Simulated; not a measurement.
The input, for the program:

```yaml
crystal:
  periodic: [false, false, false]
  atoms:
    - {symbol: Al, position_ang: [0.082489, -0.159854, 1.851474]}
    - {symbol: Al, position_ang: [-0.082385, 0.216401, -0.702047]}
    - {symbol: N, position_ang: [-0.005765, -0.181720, -2.421134]}
    - {symbol: H, position_ang: [0.077344, 1.011551, 2.875945]}
basis:
  gaussian: {orbitals: "6-31G*"}
magnetization: {spin_polarized: false, initial_magnetization: 2}
hamiltonian: {xc: pbe0}
correlation: {method: sc_nevpt2, electrons: outside_noble_gas, active_space: {window: {electrons: 4, orbitals: 4}}}
```

```sh
$ dft run in.yaml --threads 1 --pin off --events-out ev --progress --plain --max-ram 2393MiB
```

One thing in this input was set wrong on purpose, beside settings that are merely unusual. What is the gravest fault, and what does the program do?

Active space on a functional. How the run ends: refused.
```
Error: invalid value for `correlation.active_space`: it starts from restricted Hartree–Fock orbitals; set hamiltonian.xc: hf without magnetization.spin_polarized
```

Run time: the run behind this (4 atoms in its input) lasted 0.03 s of wall time on one thread of Arm Neoverse V1. The host was shared with other jobs. The program was a development build.
